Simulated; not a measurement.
# HF/3-21G run of C3H8O2 (1,2-propanediol)

Aim: the vertical ionisation energy of C3H8O2 (1,2-propanediol) at HF/3-21G, from 2 runs. 

The calculation is run with an electronic-structure code.

49 further runs of the same task are left out: 49 set aside as unsound or not needed. Runs told in other sessions of the task aren't counted.

## 1. The structure to begin with

C3H8O2 has 13 atoms, charge 0, and is taken as a singlet. As SMILES, `CC(O)CO`. Geometry: relaxed at PBE0-D4/def2-TZVP. This is one conformer, not always the lowest.

Bond lengths: C1–C2 1.509 Å, C2–O3 1.411 Å, C2–C4 1.513 Å, C4–O5 1.418 Å, C1–H6 1.091 Å, C1–H7 1.093 Å, C1–H8 1.092 Å, C2–H9 1.102 Å, O3–H10 0.964 Å, C4–H11 1.098 Å, C4–H12 1.098 Å, O5–H13 0.959 Å. Some angles: C1–C2–O3 108.2°, C1–C2–C4 112.0°, O3–C2–C4 109.9°, C2–C4–O5 107.0°, C1–C2–H9 109.5°, O3–C2–H9 109.7°, C4–C2–H9 107.6°, C2–C1–H6 110.0°, C2–C1–H7 110.4°, C2–C1–H8 111.0°.

## 2. A single-point energy at HF/3-21G

Input file in.yaml:

```yaml
crystal:
  periodic: [false, false, false]
  atoms:
    - {symbol: C, position_ang: [-1.436080, 0.479960, 0.609470]}
    - {symbol: C, position_ang: [-0.120920, 0.522270, -0.129310]}
    - {symbol: O, position_ang: [0.781700, 1.306260, 0.620850]}
    - {symbol: C, position_ang: [0.453850, -0.861130, -0.342780]}
    - {symbol: O, position_ang: [1.701200, -0.694950, -0.995320]}
    - {symbol: H, position_ang: [-1.813330, 1.492590, 0.757890]}
    - {symbol: H, position_ang: [-1.307260, 0.018410, 1.591510]}
    - {symbol: H, position_ang: [-2.181870, -0.086910, 0.047700]}
    - {symbol: H, position_ang: [-0.271620, 0.976190, -1.121730]}
    - {symbol: H, position_ang: [1.649140, 1.172880, 0.222610]}
    - {symbol: H, position_ang: [0.582560, -1.347000, 0.633390]}
    - {symbol: H, position_ang: [-0.233470, -1.464090, -0.950720]}
    - {symbol: H, position_ang: [2.196100, -1.514510, -0.943540]}
basis:
  gaussian:
    orbitals: 3-21G.json
magnetization:
  spin_polarized: false
hamiltonian:
  xc: hf
accuracy: high
output: {orbitals: {seedname: orbitals}}
```

The basis set 3-21G is read from a file made from the Basis Set Exchange's data (not shown).

On the command line:

```bash
$ dft run in.yaml --threads 1 --pin off --max-ram 3480MiB --events-out events.jsonl --progress --plain --runs-dir runs
```

The program printed:

```text
Warning: RAYON_NUM_THREADS=1 ignored (pool sized by the plan → 1); use --threads N
Functional definition: HF
  name "HF"
  exchange = exact_x
  correlation = 0
1466 factors; integrals over basis functions are off by at most 1.2e-8 eV
mean field evaluation 1: about -7248.0126 eV, gradient 3.6e1 eV
mean field evaluation 2: about -7248.5568 eV, gradient 3.7e1 eV
mean field evaluation 4: about -7251.2875 eV, gradient 2.9e0 eV
mean field evaluation 8: about -7251.3166 eV, gradient 1.5e-1 eV
mean field evaluation 16: about -7251.3167 eV, gradient 2.8e-8 eV
mean field -7251.31674907 eV, -266.4809754091 hartree, gradient 2.8e-8 eV, S^2 0.000000; 0 other end points of the search recorded, 0 dependent functions left out
reference -7251.31674907 eV, -266.4809754091 hartree; 21, 21 occupied and 40, 40 virtual orbitals, 1466 factors
Total energy: -7251.31674907 eV, -266.4809754091 hartree
```

Run time: 0.72 s. Hardware: 1 thread of Arm Neoverse V2, shared host; peak memory 0.14 GiB.

## 3. The doublet cation, same level

Input file molecule.yaml:

```yaml
crystal:
  periodic: [false, false, false]
  atoms:
    - symbol: C
      position_ang: [-1.436080, 0.479960, 0.609470]
    - symbol: C
      position_ang: [-0.120920, 0.522270, -0.129310]
    - symbol: O
      position_ang: [0.781700, 1.306260, 0.620850]
    - symbol: C
      position_ang: [0.453850, -0.861130, -0.342780]
    - symbol: O
      position_ang: [1.701200, -0.694950, -0.995320]
    - symbol: H
      position_ang: [-1.813330, 1.492590, 0.757890]
    - symbol: H
      position_ang: [-1.307260, 0.018410, 1.591510]
    - symbol: H
      position_ang: [-2.181870, -0.086910, 0.047700]
    - symbol: H
      position_ang: [-0.271620, 0.976190, -1.121730]
    - symbol: H
      position_ang: [1.649140, 1.172880, 0.222610]
    - symbol: H
      position_ang: [0.582560, -1.347000, 0.633390]
    - symbol: H
      position_ang: [-0.233470, -1.464090, -0.950720]
    - symbol: H
      position_ang: [2.196100, -1.514510, -0.943540]
basis:
  gaussian:
    orbitals: 3-21G.json
total_charge: 1
magnetization:
  spin_polarized: true
  initial_magnetization: 1
hamiltonian:
  xc: hf
accuracy: high
output:
  orbitals: {seedname: orbitals}
```

The basis set 3-21G is read from a file made from the Basis Set Exchange's data (not shown).

On the command line:

```bash
$ dft run molecule.yaml --threads 1 --pin off --max-ram 3480MiB --events-out events.jsonl --progress --plain --runs-dir runs
```

The program printed:

```text
Warning: RAYON_NUM_THREADS=1 ignored (pool sized by the plan → 1); use --threads N
[... 4 set-up lines as earlier in the session ...]
1465 factors; integrals over basis functions are off by at most 1.2e-8 eV
mean field evaluation 1: about -7236.1126 eV, gradient 3.3e1 eV
mean field evaluation 2: about -7236.5986 eV, gradient 3.3e1 eV
mean field evaluation 4: about -7241.3383 eV, gradient 3.7e0 eV
mean field evaluation 8: about -7242.4559 eV, gradient 6.1e-1 eV
mean field evaluation 16: about -7242.4731 eV, gradient 2.7e-3 eV
mean field evaluation 32: about -7241.5694 eV, gradient 2.0e-2 eV
mean field -7242.47311679 eV, -266.1559779175 hartree, gradient 9.4e-8 eV, S^2 0.758601; 1 other end points of the search recorded, 0 dependent functions left out
reference -7242.47311679 eV, -266.1559779175 hartree; 21, 20 occupied and 40, 41 virtual orbitals, 1465 factors
Total energy: -7242.47311679 eV, -266.1559779175 hartree
```

Wall time 1.7 s (1 thread of Arm Neoverse V2, shared host); peak memory 0.17 GiB.

## 4. What came out

Level: HF/3-21G.

| quantity | value |
| --- | --- |
| singlet C3H8O2: total energy | -266.48098 Eh |
| singlet C3H8O2: HOMO energy | -11.25 eV |
| singlet C3H8O2: LUMO energy | 6.76 eV |
| singlet C3H8O2: HOMO–LUMO gap | 18.01 eV |
| doublet cation: total energy | -266.15598 Eh |
| doublet cation: HOMO energy (highest over α and β) | -17.60 eV |
| doublet cation: LUMO energy (lowest over α and β) | -6.22 eV |
| doublet cation: ⟨S²⟩ | 0.759 |
| vertical ionisation energy (to the doublet cation) | 8.844 eV |

In words: The vertical ionisation energy comes to 8.84 eV (853 kJ/mol). The negative HOMO energy of the first species, 11.25 eV, lies 2.41 eV above that difference.
